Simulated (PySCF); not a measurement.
Isomers of C4H11N and their computed core-level spectra.

Method: PySCF 2.14.0, delta-SCF UKS SCAN, pcX-2 on the ionised atom, pcseg-1 elsewhere, spin-free X2C. Geometries: PBE0-D3(BJ)/def2-SVP; isolated species, one conformer each.

Line lists (1s up to Mg, 2p3/2 beyond; areas count atoms within a level, one atom standing for each set equivalent by bonding):
1. C 1s: 290.37 (area 3), 291.31 (area 1) eV; N 1s: 404.64 eV
2. C 1s: 290.35 (area 1), 290.39 (area 1), 290.52 (area 1), 291.20 (area 1) eV; N 1s: 404.74 eV
3. C 1s: 290.48 (area 1), 290.58 (area 1), 291.11 (area 1), 291.31 (area 1) eV; N 1s: 404.65 eV
4. C 1s: 290.32 (area 2), 291.21 (area 1), 291.26 (area 1) eV; N 1s: 404.54 eV
5. C 1s: 290.55 (area 2), 291.22 (area 2) eV; N 1s: 404.52 eV

Structures:
A. `CCCNC`
B. `CC(C)(C)N`
C. `CC[C@@H](C)N`
D. `CC(NC)C`
E. `CCNCC`

Problem. Match each list to its structure.

Solution. 
- 1 = B: no other candidate has these counts of sites. C 1s: 290.37 methyl carbon (×3), 291.31 sp3 carbon bound to nitrogen; N 1s: 404.64 primary amine nitrogen.
- 2 = C: another candidate has the same counts of sites, so positions decide. C 1s: 290.35 chain CH2 carbon, 290.39 methyl carbon, 290.52 methyl carbon, 291.20 sp3 carbon bound to nitrogen; N 1s: 404.74 primary amine nitrogen.
- 3 = A: another candidate has the same counts of sites, so positions decide. C 1s: 290.48 chain CH2 carbon, 290.58 methyl carbon, 291.11 sp3 carbon bound to nitrogen, 291.31 N-methyl carbon; N 1s: 404.65 secondary amine nitrogen.
- 4 = D: no other candidate has these counts of sites. C 1s: 290.32 methyl carbon (×2), 291.21 sp3 carbon bound to nitrogen, 291.26 N-methyl carbon; N 1s: 404.54 secondary amine nitrogen.
- 5 = E: no other candidate has these counts of sites. C 1s: 290.55 methyl carbon (×2), 291.22 sp3 carbon bound to nitrogen (×2); N 1s: 404.52 secondary amine nitrogen.

Cost: 5 timed runs behind this (inputs of 16 atoms) needed 16 to 60 s of wall time each (median 35 s), on one thread (processor not recorded).
